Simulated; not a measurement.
Compare A (`FC1=CCC1Cl`) with its isomer B (`C#CC(C)(F)Cl`).

Isolated molecules relaxed with PBE0-D4/def2-TZVP; ΔE leaves out vibrations. CCSD(T)/CBS adds triple-zeta CCSD(T) − MP2 to the extrapolated MP2 energy (def2 sets, frozen cores). DFT in def2-TZVPP. B3LYP here is the variant with VWN-RPA as its local correlation; programs differ in this.

Task: Which isomer does CCSD(T)/CBS put lower? Give the gap. (Estimate.)

Result: the program gave: A, by 7.6 kcal/mol.

Task: Give E(B) − E(A) in kcal/mol with ωB97M-V, B3LYP-D4, PBE-D4, CCSD/def2-TZVPP, CCSD(T)/def2-TZVPP, MP2/def2-TZVPP, B3LYP. (Estimate.)

Result: Computed: ωB97M-V 9.3, B3LYP-D4 7.6, PBE-D4 13.0, CCSD/def2-TZVPP 7.7, CCSD(T)/def2-TZVPP 7.6, MP2/def2-TZVPP 6.7, B3LYP 7.3. None reverses the order clearly.

Largest T1 diagnostic: 0.011.

From PBE to PBE0 (25 % exact exchange), in def2-TZVPP and without D4, E(B) − E(A) moves by +1.7 kcal/mol.

Wall-clock times of runs on species here (10 atoms): PBE-D4/def2-TZVPP single point (2 runs), 1.7 to 2.4 s each; CCSD(T)/def2-TZVPP single point (2 runs), 50 s to 3 min each. They ran on 4 threads of Arm Neoverse V1 or Intel Xeon 6975P-C. The hosts were shared, and the program was a development build.
